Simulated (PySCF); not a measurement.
# C3H6 (cyclopropane): CCSD(T)/def2-SVPD

What is the energy change on altering one bond length of C3H6 (cyclopropane) at CCSD(T)/def2-SVPD? Input form: a Python script.

The calculation is run with PySCF 2.14.0.

1 further run of the same task is left out (set aside as unsound or not needed).

### Step 1. Starting point

The species is C3H6 (9 atoms), meant as a singlet with charge 0. SMILES: `C1CC1`. Geometry: relaxed at PBE0-D4/def2-TZVP.

Bond lengths: C1–C2 1.497 Å, C1–C3 1.497 Å, C2–C3 1.497 Å, C1–H4 1.083 Å, C1–H5 1.083 Å, C2–H6 1.083 Å, C2–H7 1.083 Å, C3–H8 1.083 Å, C3–H9 1.083 Å. Some angles: C1–C2–C3 60.0°, C2–C1–C3 60.0°, C1–C3–C2 60.0°, C1–C2–H6 118.0°, C1–C2–H7 118.0°, C3–C2–H6 118.0°, C3–C2–H7 118.0°, C2–C1–H4 118.0°, C2–C1–H5 118.0°, C3–C1–H4 118.0°.

### Step 2. The energy at CCSD(T)/def2-SVPD

Contents of start.xyz:

```xyz
9
C3H6
C     -0.517900     0.019300    -0.686000
C      0.732100     0.469600     0.003900
C     -0.184700    -0.504300     0.676400
H     -1.333400     0.726200    -0.773800
H     -0.419800    -0.654400    -1.528000
H      0.766100     1.482700     0.384900
H      1.679800     0.102000    -0.369100
H      0.140000    -1.533900     0.760300
H     -0.773700    -0.153400     1.514500
```

Contents of job.py:

```python
# C1CC1
from pyscf import gto, cc

system = gto.M(
    atom='start.xyz',
    spin=0,
    verbose=3,
    basis='def2-svpd',
    charge=0,
    max_memory=1860,
)

myscf = system.RHF()
myscf.conv_tol = 1e-10
myscf.kernel()
if not myscf.converged:
    myscf = myscf.newton().run(myscf.mo_coeff, myscf.mo_occ)

mycc = cc.CCSD(myscf, frozen=3)
mycc.kernel()
e_t = mycc.ccsd_t()
e_tot = mycc.e_tot + e_t
print('Final energy', e_tot)
```

Command:

```console
$ OMP_NUM_THREADS=1 python job.py
```

What it wrote:

```text
converged SCF energy = -116.980680102189
E(CCSD) = -117.4572788395766  E_corr = -0.4765987373872638
CCSD(T) correction = -0.016056886465027
Final energy -117.47333572604161
```

Wall time 89 s (1 thread of Intel Xeon at 2.50GHz (Skylake/Cascade Lake), shared host); peak memory 0.83 GiB.

### Step 3. The distorted shape at the same level

Contents of input.py:

```python
from pyscf import gto, scf, cc

mol = gto.M(
    atom='''
C     -1.034296     0.418355    -0.819070
C      1.327861     1.269299     0.484652
C     -0.404639    -0.571105     1.755493
H     -2.575368     1.754203    -0.984988
H     -0.793307    -1.236637    -2.887502
H      1.392112     3.183780     1.204638
H      3.118755     0.574635    -0.220215
H      0.208955    -2.516767     1.914041
H     -1.517688     0.091999     3.339273
''',
    basis='def2-svpd',
    verbose=4,
    unit='bohr',
    charge=0,
    max_memory=1860,
    spin=0,
)

hf = scf.RHF(mol)
hf.conv_tol = 1e-10
hf.kernel()
if not hf.converged:
    hf = hf.newton().run(hf.mo_coeff, hf.mo_occ)

mycc = cc.CCSD(hf, frozen=3)
mycc.kernel()
e_t = mycc.ccsd_t()
energy = mycc.e_tot + e_t
print('E = %.10f Eh' % energy)
```

Command:

```console
$ OMP_NUM_THREADS=1 python input.py
```

What it wrote:

```text
PySCF version 2.14.0

[INPUT] num. atoms = 9
[INPUT] num. electrons = 24
[INPUT] charge = 0
[INPUT] spin (= nelec alpha-beta = 2S) = 0
[INPUT] symmetry False subgroup None
[INPUT] Mole.unit = bohr
[INPUT] Symbol           X                Y                Z      unit          X                Y                Z       unit  Magmom
[INPUT]  1 C     -0.547325872546   0.221383932074  -0.433433178148 AA   -1.034296000000   0.418355000000  -0.819070000000 Bohr   0.0
[INPUT]  2 C      0.702673780469   0.671684104644   0.256466793627 AA    1.327861000000   1.269299000000   0.484652000000 Bohr   0.0
[INPUT]  3 C     -0.214125737449  -0.302215751042   0.928966889530 AA   -0.404639000000  -0.571105000000   1.755493000000 Bohr   0.0
[INPUT]  4 H     -1.362826055333   0.928284250927  -0.521233202630 AA   -2.575368000000   1.754203000000  -0.984988000000 Bohr   0.0
[INPUT]  5 H     -0.419799985663  -0.654400118580  -1.528000254886 AA   -0.793307000000  -1.236637000000  -2.887502000000 Bohr   0.0
[INPUT]  6 H      0.736673945448   1.684783820583   0.637466977008 AA    1.392112000000   3.183780000000   1.204638000000 Bohr   0.0
[INPUT]  7 H      1.650374072443   0.304083746597  -0.116532759503 AA    3.118755000000   0.574635000000  -0.220215000000 Bohr   0.0
[INPUT]  8 H      0.110574224108  -1.331815741595   1.012866877967 AA    0.208955000000  -2.516767000000   1.914041000000 Bohr   0.0
[INPUT]  9 H     -0.803125902887   0.048683774227   1.767067172640 AA   -1.517688000000   0.091999000000   3.339273000000 Bohr   0.0

nuclear repulsion = 74.9950058904388
number of shells = 48
number of NR pGTOs = 150
number of NR cGTOs = 108
basis = def2-svpd
ecp = {}

******** <class 'pyscf.scf.hf.RHF'> ********
method = RHF
initial guess = minao
damping factor = 0
level_shift factor = 0
DIIS = <class 'pyscf.scf.diis.CDIIS'>
diis_start_cycle = 1
diis_space = 8
diis_damp = 0
SCF conv_tol = 1e-10
SCF conv_tol_grad = None
SCF max_cycles = 50
direct_scf = True
direct_scf_tol = 1e-13
Set gradient conv threshold to 1e-05
Initial guess from minao.
init E= -117.397242395559
  HOMO = -0.302759046855006  LUMO = 0.0669506903552155  gap/eV = 10.06031
cycle= 1 E= -116.904816137849  delta_E= 0.492  |g|= 0.294  |ddm|= 3.62
  HOMO = -0.4368295305759  LUMO = 0.102264607367603  gap/eV = 14.66950
cycle= 2 E= -116.935425348616  delta_E= -0.0306  |g|= 0.092  |ddm|= 0.546
  HOMO = -0.407205369559397  LUMO = 0.109429609068219  gap/eV = 14.05835
cycle= 3 E= -116.937996097184  delta_E= -0.00257  |g|= 0.0404  |ddm|= 0.258
  HOMO = -0.418407094546446  LUMO = 0.108415166294328  gap/eV = 14.33556
cycle= 4 E= -116.938491134171  delta_E= -0.000495  |g|= 0.00335  |ddm|= 0.0558
  HOMO = -0.418722164525958  LUMO = 0.10846437907104  gap/eV = 14.34548
cycle= 5 E= -116.938498248336  delta_E= -7.11e-06  |g|= 0.000806  |ddm|= 0.0133
  HOMO = -0.418598485068221  LUMO = 0.10848205254303  gap/eV = 14.34259
cycle= 6 E= -116.938498717481  delta_E= -4.69e-07  |g|= 0.000329  |ddm|= 0.00391
  HOMO = -0.418638525052696  LUMO = 0.108482837936513  gap/eV = 14.34370
cycle= 7 E= -116.938498781522  delta_E= -6.4e-08  |g|= 7.99e-05  |ddm|= 0.00155
  HOMO = -0.41863624935394  LUMO = 0.108481501932622  gap/eV = 14.34360
cycle= 8 E= -116.938498786807  delta_E= -5.28e-09  |g|= 1.42e-05  |ddm|= 0.000558
  HOMO = -0.418635390051063  LUMO = 0.108481158451762  gap/eV = 14.34357
cycle= 9 E= -116.938498786967  delta_E= -1.6e-10  |g|= 2.93e-06  |ddm|= 8.68e-05
  HOMO = -0.418634989690812  LUMO = 0.108481206385534  gap/eV = 14.34356
cycle= 10 E= -116.938498786973  delta_E= -5.66e-12  |g|= 7.11e-07  |ddm|= 1.46e-05
  HOMO = -0.418634997690685  LUMO = 0.108481208347893  gap/eV = 14.34356
Extra cycle  E= -116.938498786974  delta_E= -1.48e-12  |g|= 2.75e-07  |ddm|= 5.69e-06
converged SCF energy = -116.938498786974

******** <class 'pyscf.cc.ccsd.CCSD'> ********
CC2 = 0
CCSD nocc = 9, nmo = 105
frozen orbitals 3
max_cycle = 50
direct = 0
conv_tol = 1e-07
conv_tol_normt = 1e-05
diis_space = 6
diis_start_cycle = 0
diis_start_energy_diff = 1e+09
Init t2, MP2 energy = -117.381764836413  E_corr(MP2) -0.443266049438535
Init E_corr(CCSD) = -0.443266049438578
cycle = 1  E_corr(CCSD) = -0.466964460883647  dE = -0.0236984114  norm(t1,t2) = 0.0487969
cycle = 2  E_corr(CCSD) = -0.478030913420614  dE = -0.0110664525  norm(t1,t2) = 0.0157031
cycle = 3  E_corr(CCSD) = -0.481435740455846  dE = -0.00340482704  norm(t1,t2) = 0.00631962
cycle = 4  E_corr(CCSD) = -0.482106899847408  dE = -0.000671159392  norm(t1,t2) = 0.00163923
cycle = 5  E_corr(CCSD) = -0.482040643821112  dE = 6.62560263e-05  norm(t1,t2) = 0.000490291
cycle = 6  E_corr(CCSD) = -0.482023630010164  dE = 1.70138109e-05  norm(t1,t2) = 0.000140534
cycle = 7  E_corr(CCSD) = -0.482030485695569  dE = -6.85568541e-06  norm(t1,t2) = 4.8224e-05
cycle = 8  E_corr(CCSD) = -0.482031591232647  dE = -1.10553708e-06  norm(t1,t2) = 1.31891e-05
cycle = 9  E_corr(CCSD) = -0.48203091678025  dE = 6.74452397e-07  norm(t1,t2) = 5.26917e-06
cycle = 10  E_corr(CCSD) = -0.482030891808445  dE = 2.49718049e-08  norm(t1,t2) = 1.88843e-06
CCSD converged
E(CCSD) = -117.4205296787826  E_corr = -0.4820308918084451
CCSD(T) correction = -0.0169668840336388
E = -117.4374965628 Eh
```

It took 2.2 min on 1 thread of Intel Xeon at 2.50GHz (Skylake/Cascade Lake), shared host; peak memory 0.82 GiB.

### Step 4. Results

Level: CCSD(T)/def2-SVPD, 3 core orbitals frozen.

| quantity | value |
| --- | --- |
| first shape: total energy | -117.47334 Eh |
| first shape: dipole moment (Hartree–Fock density) | 0.00 D |
| first shape: HOMO energy (Hartree–Fock orbitals) | -11.54 eV |
| first shape: LUMO energy (Hartree–Fock orbitals) | 2.99 eV |
| first shape: HOMO–LUMO gap (Hartree–Fock orbitals) | 14.53 eV |
| first shape: correlation energy (3 core orbitals frozen) | -492.7 mEh |
| first shape: (T) correction | -16.06 mEh |
| first shape: T1 diagnostic | 0.008 |
| distorted shape: total energy | -117.43750 Eh |
| distorted shape: dipole moment (Hartree–Fock density) | 0.37 D |
| distorted shape: HOMO energy (Hartree–Fock orbitals) | -11.39 eV |
| distorted shape: LUMO energy (Hartree–Fock orbitals) | 2.95 eV |
| distorted shape: HOMO–LUMO gap (Hartree–Fock orbitals) | 14.34 eV |
| distorted shape: correlation energy (3 core orbitals frozen) | -499.0 mEh |
| distorted shape: (T) correction | -16.97 mEh |
| distorted shape: T1 diagnostic | 0.009 |
| energy change with the C1–H5 bond stretched from 1.083 to 1.408 Å | 0.975 eV |

**Reading.** With the C1–H5 bond stretched from 1.083 to 1.408 Å the energy rises by 0.98 eV (94.1 kJ/mol). The first shape isn't relaxed at this level, so the change isn't measured from a minimum. The triples (first shape) make up 3.3 % of the correlation energy. The triples (distorted shape) make up 3.4 % of the correlation energy.
